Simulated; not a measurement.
# B3LYP/6-31G(d) (spherical functions) run of C3H6S2 (1,3-dithiolane)

Aim: the vertical ionisation energy of C3H6S2 (1,3-dithiolane) at B3LYP/6-31G* (spherical functions), from 2 runs. 

The results are computed with an electronic-structure code.

36 further runs of the same task are left out: 36 set aside as unsound or not needed. Runs told in other sessions of the task aren't counted.

## 1. The system as given

C3H6S2: 11 atoms, total charge 0, spin state singlet. SMILES: `C1CSCS1`. The shape is that of a PBE0-D4/def2-TZVP optimisation. This is one conformer, not always the lowest.

Bond lengths: C1–C2 1.513 Å, C2–S3 1.813 Å, S3–C4 1.822 Å, C1–S5 1.801 Å, C4–S5 1.798 Å, C1–H6 1.092 Å, C1–H7 1.092 Å, C2–H8 1.093 Å, C2–H9 1.091 Å, C4–H10 1.090 Å, C4–H11 1.091 Å. Some angles: C1–C2–S3 108.3°, C2–C1–S5 107.1°, C2–S3–C4 97.3°, S3–C4–S5 109.6°, C1–S5–C4 93.9°, C1–C2–H8 111.4°, C1–C2–H9 110.7°, S3–C2–H8 107.4°, S3–C2–H9 109.8°, C2–C1–H6 111.7°.

## 2. The energy at B3LYP/6-31G(d) (spherical functions)

File molecule.yaml:

```yaml
crystal:
  periodic: [false, false, false]
  atoms:
    - {symbol: C, position_ang: [-0.884140, 0.667400, 0.338740]}
    - {symbol: C, position_ang: [-0.052770, -0.244590, 1.214210]}
    - {symbol: S, position_ang: [0.856960, -1.389600, 0.143020]}
    - {symbol: C, position_ang: [0.834790, -0.363800, -1.362210]}
    - {symbol: S, position_ang: [0.194950, 1.270030, -0.970780]}
    - {symbol: H, position_ang: [-1.248450, 1.536470, 0.891130]}
    - {symbol: H, position_ang: [-1.738290, 0.135820, -0.086800]}
    - {symbol: H, position_ang: [-0.681680, -0.845980, 1.875110]}
    - {symbol: H, position_ang: [0.648260, 0.334130, 1.817040]}
    - {symbol: H, position_ang: [1.849710, -0.244340, -1.742040]}
    - {symbol: H, position_ang: [0.220690, -0.855530, -2.117420]}
basis:
  gaussian: {orbitals: 6-31G_st_-spherical.json}
hamiltonian: {xc: {name: B3LYP}}
accuracy: high
output: {orbitals: {seedname: orbitals}}
```

The basis set 6-31G* is read from a file made from the Basis Set Exchange's data (not shown).

On the command line:

```bash
dft run molecule.yaml --threads 1 --pin off --max-ram 3480MiB --events-out events.jsonl --progress --plain --runs-dir runs
```

What it wrote:

```text
Warning: RAYON_NUM_THREADS=1 ignored (pool sized by the plan → 1); use --threads N
Functional definition: B3LYP
  name "B3LYP"
  parameter a0 = 0.2
  parameter ax = 0.72
  parameter ac = 0.81
  exchange = (1 - a0 - ax)*slater_x + ax*b88_x + a0*exact_x
  correlation = (1 - ac)*vwn_rpa_c + ac*lyp_c
2222 factors; integrals over basis functions are off by at most 3.5e-9 eV
mean field evaluation 1: about -24874.3888 eV, gradient 4.4e1 eV
mean field evaluation 2: about -24870.7362 eV, gradient 5.7e1 eV
mean field evaluation 4: about -24879.0148 eV, gradient 6.6e-1 eV
mean field evaluation 8: about -24879.2843 eV, gradient 3.4e-1 eV
mean field evaluation 16: about -24879.2846 eV, gradient 3.4e-5 eV
mean field -24879.28463155 eV, -914.2968464246 hartree, gradient 6.9e-8 eV, S^2 0.000000; 0 other end points of the search recorded, 0 dependent functions left out
reference -24879.28466716 eV, -914.2968477334 hartree; 28, 28 occupied and 62, 62 virtual orbitals, 2222 factors
Total energy: -24879.28466716 eV, -914.2968477334 hartree
```

Run time: 13 s. Hardware: 1 thread of Arm Neoverse V1, shared host; peak memory 0.35 GiB.

## 3. The doublet cation

File input.yaml:

```yaml
crystal:
  periodic: [false, false, false]
  atoms:
    - {symbol: C, position_ang: [-0.884140, 0.667400, 0.338740]}
    - {symbol: C, position_ang: [-0.052770, -0.244590, 1.214210]}
    - {symbol: S, position_ang: [0.856960, -1.389600, 0.143020]}
    - {symbol: C, position_ang: [0.834790, -0.363800, -1.362210]}
    - {symbol: S, position_ang: [0.194950, 1.270030, -0.970780]}
    - {symbol: H, position_ang: [-1.248450, 1.536470, 0.891130]}
    - {symbol: H, position_ang: [-1.738290, 0.135820, -0.086800]}
    - {symbol: H, position_ang: [-0.681680, -0.845980, 1.875110]}
    - {symbol: H, position_ang: [0.648260, 0.334130, 1.817040]}
    - {symbol: H, position_ang: [1.849710, -0.244340, -1.742040]}
    - {symbol: H, position_ang: [0.220690, -0.855530, -2.117420]}
basis:
  gaussian: {orbitals: 6-31G_st_-spherical.json}
total_charge: 1
magnetization: {spin_polarized: true, initial_magnetization: 1}
hamiltonian: {xc: {name: B3LYP}}
accuracy: high
output: {orbitals: {seedname: orbitals}}
```

The basis set 6-31G* is read from a file made from the Basis Set Exchange's data (not shown).

On the command line:

```bash
dft run input.yaml --threads 1 --pin off --max-ram 3480MiB --events-out events.jsonl --progress --plain --runs-dir runs
```

What it wrote:

```text
Warning: RAYON_NUM_THREADS=1 ignored (pool sized by the plan → 1); use --threads N
Functional definition: B3LYP
  name "B3LYP"
  parameter a0 = 0.2
  parameter ax = 0.72
  parameter ac = 0.81
  exchange = (1 - a0 - ax)*slater_x + ax*b88_x + a0*exact_x
  correlation = (1 - ac)*vwn_rpa_c + ac*lyp_c
2220 factors; integrals over basis functions are off by at most 3.5e-9 eV
mean field evaluation 1: about -24859.6565 eV, gradient 4.7e1 eV
mean field evaluation 2: about -24842.1882 eV, gradient 7.1e1 eV
mean field evaluation 4: about -24867.5805 eV, gradient 2.0e1 eV
mean field evaluation 8: about -24870.5929 eV, gradient 1.0e0 eV
mean field evaluation 16: about -24870.8650 eV, gradient 1.6e-2 eV
mean field evaluation 32: about -24870.8650 eV, gradient 8.6e-8 eV
mean field -24870.86499781 eV, -913.9874305918 hartree, gradient 8.6e-8 eV, S^2 0.753030; 3 other end points of the search recorded, 0 dependent functions left out
reference -24870.86503399 eV, -913.9874319213 hartree; 28, 27 occupied and 62, 63 virtual orbitals, 2220 factors
Total energy: -24870.86503399 eV, -913.9874319213 hartree
```

Run time: 47 s. Hardware: 1 thread of Arm Neoverse V1, shared host; peak memory 0.52 GiB.

## 4. Outcome

Level: B3LYP/6-31G* (spherical functions).

| quantity | value |
| --- | --- |
| singlet C3H6S2: total energy | -914.29685 Eh |
| singlet C3H6S2: HOMO energy | -6.11 eV |
| singlet C3H6S2: LUMO energy | 0.13 eV |
| singlet C3H6S2: HOMO–LUMO gap | 6.24 eV |
| doublet cation: total energy | -913.98743 Eh |
| doublet cation: HOMO energy (highest over α and β) | -11.86 eV |
| doublet cation: LUMO energy (lowest over α and β) | -10.70 eV |
| doublet cation: ⟨S²⟩ | 0.753 |
| vertical ionisation energy (to the doublet cation) | 8.420 eV |

The vertical ionisation energy comes to 8.42 eV (812 kJ/mol). −ε(HOMO) before ionisation, 6.11 eV, is 2.31 eV below this ionisation energy.
